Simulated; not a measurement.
The input, for the program:

```yaml
crystal:
  periodic: [false, false, false]
  atoms:
    - {symbol: N, position_ang: [0.000000, 0.000000, 0.000000]}
    - {symbol: O, position_ang: [0.000000, 0.000000, 3.342000]}
basis:
  gaussian: {orbitals: 6-31G}
total_charge: 1
magnetization: {spin_polarized: true, initial_magnetization: 2}
correlation: {method: ccsd_t, electrons: outside_noble_gas}
```

```sh
$ dft run in.yaml --threads 1 --pin off --events-out ev --progress --plain --max-ram 2393MiB
```

The program prints:

```
207 factors; integrals over basis functions are off by at most 4.5e-4 eV
mean field evaluation 1: about -3470.3980 eV, gradient 4.3e1 eV
mean field evaluation 2: about -3470.4139 eV, gradient 4.3e1 eV
mean field evaluation 4: about -3465.6923 eV, gradient 5.5e1 eV
mean field evaluation 8: about -3500.5387 eV, gradient 7.9e0 eV
mean field evaluation 16: about -3500.8551 eV, gradient 8.1e-6 eV
mean field evaluation 32: about -3500.8717 eV, gradient 9.2e-3 eV
mean field evaluation 64: about -3500.2575 eV, gradient 3.4e-2 eV
mean field evaluation 96: about -3497.3805 eV, gradient 3.7e-2 eV
mean field evaluation 128: about -3497.0208 eV, gradient 1.9e1 eV
mean field evaluation 160: about -3496.6130 eV, gradient 2.4e1 eV
...
mean field -3500.87176589 eV, -128.6546644202 hartree, gradient 1.6e-10 eV, S^2 3.999372; 43 other end points of the search recorded, 0 dependent functions left out
determinant -3500.87176589 eV, -128.6546644202 hartree, with singles and doubles -3503.23112077 eV, -128.7413691129 hartree
determinant -3500.85511554 eV, -128.6540525312 hartree, with singles and doubles -3502.58994573 eV, -128.7178063647 hartree
determinant -3500.24948024 eV, -128.6317958447 hartree, with singles and doubles -3502.07849489 eV, -128.6990108933 hartree
determinant -3500.23092471 eV, -128.6311139415 hartree, with singles and doubles -3501.36050680 eV, -128.6726253174 hartree
determinant -3499.74026837 eV, -128.6130826534 hartree, with singles and doubles -3502.70539805 eV, -128.7220491592 hartree
determinant -3499.69008958 eV, -128.6112386171 hartree, with singles and doubles -3502.66703546 eV, -128.7206393602 hartree
determinant -3499.68726374 eV, -128.6111347694 hartree, with singles and doubles -3502.67157485 eV, -128.7208061797 hartree
determinant -3499.67906672 eV, -128.6108335344 hartree, with singles and doubles -3503.06302954 eV, -128.7351918743 hartree
determinant -3499.67159918 eV, -128.6105591074 hartree, with singles and doubles -3502.74813458 eV, -128.7236196977 hartree
determinant -3499.64258215 eV, -128.6094927510 hartree, with singles and doubles -3502.61590705 eV, -128.7187604256 hartree
determinant -3499.64240963 eV, -128.6094864109 hartree, with singles and doubles -3502.72391263 eV, -128.7227295575 hartree
determinant -3499.54423888 eV, -128.6058787025 hartree, with singles and doubles -3502.40825144 eV, -128.7111292227 hartree
determinant -3499.54087605 eV, -128.6057551208 hartree, with singles and doubles -3502.52675489 eV, -128.7154841443 hartree
determinant -3499.53960397 eV, -128.6057083728 hartree, with singles and doubles -3502.47960027 eV, -128.7137512441 hartree
determinant -3499.53921583 eV, -128.6056941087 hartree, with singles and doubles -3502.55595178 eV, -128.7165571102 hartree
determinant -3499.53799559 eV, -128.6056492659 hartree, with singles and doubles -3502.46485462 eV, -128.7132093514 hartree
determinant -3499.53424368 eV, -128.6055113858 hartree, with singles and doubles -3503.04893114 eV, -128.7346737675 hartree
determinant -3499.51702638 eV, -128.6048786615 hartree, with singles and doubles -3502.41789135 eV, -128.7114834832 hartree
determinant -3499.51588656 eV, -128.6048367740 hartree, with singles and doubles -3502.45535168 eV, -128.7128601248 hartree
determinant -3499.51252869 eV, -128.6047133747 hartree, with singles and doubles -3502.54726440 eV, -128.7162378548 hartree
determinant -3499.50990342 eV, -128.6046168977 hartree, with singles and doubles -3502.47689721 eV, -128.7136519084 hartree
...
determinant -3497.75606266 eV, -128.5401644386 hartree, with singles and doubles -3500.14314819 eV, -128.6278882138 hartree
determinant -3497.38050664 eV, -128.5263630092 hartree, with singles and doubles -3500.75725595 eV, -128.6504562578 hartree
determinant -3500.87176589 eV, -128.6546644202 hartree, with singles and doubles -3504.24773440 eV, -128.7787289747 hartree
determinant -3499.74026837 eV, -128.6130826534 hartree, with singles and doubles -3503.93261760 eV, -128.7671486458 hartree
determinant -3499.67906672 eV, -128.6108335344 hartree, with singles and doubles -3504.04164410 eV, -128.7711552960 hartree
determinant -3499.67159918 eV, -128.6105591074 hartree, with singles and doubles -3503.29242602 eV, -128.7436220394 hartree
determinant -3499.64240963 eV, -128.6094864109 hartree, with singles and doubles -3503.10097870 eV, -128.7365864800 hartree
determinant -3499.53424368 eV, -128.6055113858 hartree, with singles and doubles -3503.14537982 eV, -128.7382181913 hartree
determinant -3499.50665891 eV, -128.6044976643 hartree, with singles and doubles -3502.94231856 eV, -128.7307558277 hartree
determinant -3500.85511554 eV, -128.6540525312 hartree, with singles and doubles -3504.21675115 eV, -128.7775903612 hartree
determinant -3500.24948024 eV, -128.6317958447 hartree, with no singles and doubles
determinant -3500.23092471 eV, -128.6311139415 hartree, with singles and doubles -3500.60850101 eV, -128.6449896143 hartree
determinant -3499.69008958 eV, -128.6112386171 hartree, with singles and doubles -3503.61481405 eV, -128.7554695809 hartree
determinant -3499.68726374 eV, -128.6111347694 hartree, with singles and doubles -3503.29796752 eV, -128.7438256855 hartree
determinant -3499.64258215 eV, -128.6094927510 hartree, with singles and doubles -3503.10117423 eV, -128.7365936658 hartree
determinant -3499.54423888 eV, -128.6058787025 hartree, with singles and doubles -3503.14962665 eV, -128.7383742593 hartree
determinant -3499.54087605 eV, -128.6057551208 hartree, with singles and doubles -3503.14786410 eV, -128.7383094866 hartree
determinant -3499.53960397 eV, -128.6057083728 hartree, with singles and doubles -3503.15387452 eV, -128.7385303657 hartree
determinant -3499.53921583 eV, -128.6056941087 hartree, with singles and doubles -3503.15375747 eV, -128.7385260643 hartree
determinant -3499.53799559 eV, -128.6056492659 hartree, with singles and doubles -3503.14733819 eV, -128.7382901599 hartree
determinant -3499.51702638 eV, -128.6048786615 hartree, with singles and doubles -3502.94715688 eV, -128.7309336326 hartree
determinant -3499.51588656 eV, -128.6048367740 hartree, with singles and doubles -3502.95068775 eV, -128.7310633896 hartree
determinant -3499.51252869 eV, -128.6047133747 hartree, with singles and doubles -3502.94764607 eV, -128.7309516100 hartree
determinant -3499.50990342 eV, -128.6046168977 hartree, with singles and doubles -3502.94290126 eV, -128.7307772415 hartree
determinant -3499.16686331 eV, -128.5920104060 hartree, with singles and doubles -3501.50153158 eV, -128.6778078826 hartree
determinant -3498.97807767 eV, -128.5850726620 hartree, with singles and doubles -3501.58802131 eV, -128.6809863217 hartree
determinant -3498.80034096 eV, -128.5785409583 hartree, with singles and doubles -3501.43217119 eV, -128.6752589353 hartree
determinant -3498.29516827 eV, -128.5599762044 hartree, with singles and doubles -3503.80554775 eV, -128.7624789152 hartree
determinant -3498.27600818 eV, -128.5592720839 hartree, with no singles and doubles
determinant -3498.22803811 eV, -128.5575092164 hartree, with no singles and doubles
determinant -3498.22770501 eV, -128.5574969751 hartree, with no singles and doubles
determinant -3498.22633445 eV, -128.5574466082 hartree, with no singles and doubles
determinant -3497.78512644 eV, -128.5412325129 hartree, with singles and doubles -3500.44383212 eV, -128.6389381444 hartree
determinant -3497.75606266 eV, -128.5401644386 hartree, with singles and doubles -3500.55051721 eV, -128.6428587490 hartree
determinant -3497.38050664 eV, -128.5263630092 hartree, with no singles and doubles
2 core orbitals not correlated: weight in the atoms' cores, before any rotation towards them, 1.000 or more for the frozen orbitals, at most 0.000 for the correlated occupied ones
reference -3500.87176589 eV, -128.6546644202 hartree; 6, 4 occupied and 10, 12 virtual orbitals, 207 factors
second order -1.46091784 eV of doubles, -0.00000000 eV of singles
...
cycle  44  -3.37601852 eV  change    7.3e-6 eV  update   1.3e-5
cycle  45  -3.37601550 eV  change    3.0e-6 eV  update   1.2e-5
cycle  46  -3.37600994 eV  change    5.6e-6 eV  update   1.2e-5
cycle  47  -3.37601558 eV  change   -5.6e-6 eV  update   1.1e-5
cycle  48  -3.37602001 eV  change   -4.4e-6 eV  update   9.7e-6
cycle  49  -3.37601841 eV  change    1.6e-6 eV  update   8.7e-6
cycle  50  -3.37601034 eV  change    8.1e-6 eV  update   8.0e-6
cycle  51  -3.37599640 eV  change    1.4e-5 eV  update   6.5e-6
cycle  52  -3.37598591 eV  change    1.0e-5 eV  update   4.6e-6
cycle  53  -3.37598016 eV  change    5.7e-6 eV  update   3.3e-6
perturbative correction -0.48771425 eV, -0.0179231679 hartree
WARN: these amplitudes may be one of several solutions (largest doubles amplitude 0.80, level shift 0.00 eV)
Total energy: -3504.73546029 eV, -128.7966525707 hartree
```

The determinant's ⟨S²⟩ is 4.00 against 2.00 for a pure state.

For the same geometry and basis full CI lies 132.8 meV higher. By full CI's occupations no single determinant describes the state well. The program flagged this run's energy as in doubt. The determinant fills πx and πy unequally, so it is a mixture of Σ and Δ.

Ran on 1 thread of AMD EPYC 7B13, shared host: 12 s wall, 0.14 GiB peak host memory.
